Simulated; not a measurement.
A made-up structure of C3H5N, closed shell:

```csv
atom,x (Å),y (Å),z (Å)
C1,-0.3201,1.5392,-1.0291
C2,0.0114,0.3916,-0.5121
C3,0.3891,-0.7471,0.0066
N4,0.2658,-1.1354,1.3445
H5,0.3464,2.3982,-0.9895
H6,-1.2770,1.6890,-1.5242
H7,0.3451,1.3220,-0.1291
H8,0.0462,-2.1138,1.4564
H9,-0.3758,-0.5617,1.8715
```

It is relaxed with PBE-D4/def2-SVP and then PBE0-D4/def2-TZVP. Atoms count as bonded within 1.22 times the sum of their covalent radii (H–H: 0.88 Å). The end point is not checked to be a true minimum.

Task: Does its bonding change? (A judgement: the text doesn't fix the answer.)

Result: By the calculation: Yes. Formed: none; broken: C2–H7.

Where it ends: The first stage lowers the energy by 4.37 eV in 15 steps. It ends as C₃H₅N (CC#CN):
```
atom    x (Å)    y (Å)    z (Å)
  C1  -0.2291   1.7166  -0.9832
  C2  -0.0452   0.5571  -0.1288
  C3   0.1075  -0.4015   0.5817
  N4   0.3496  -1.4654   1.3772
  H5   0.6705   1.9392  -1.5637
  H6  -1.0566   1.5749  -1.6840
  H7  -0.4583   2.6003  -0.3816
  H8   0.1156  -2.3570   0.9658
  H9  -0.0228  -1.3823   2.3117
```

For scale, one of the runs: PBE0-D4/def2-TZVP relaxation, 154 basis functions, launched by `dft run in.yaml --threads 2 --pin off --events-out ev --progress --plain --max-ram 4352MiB`. Hardware: 2 CPU threads of an Arm Neoverse V2, shared host. Wall time about 19 s.
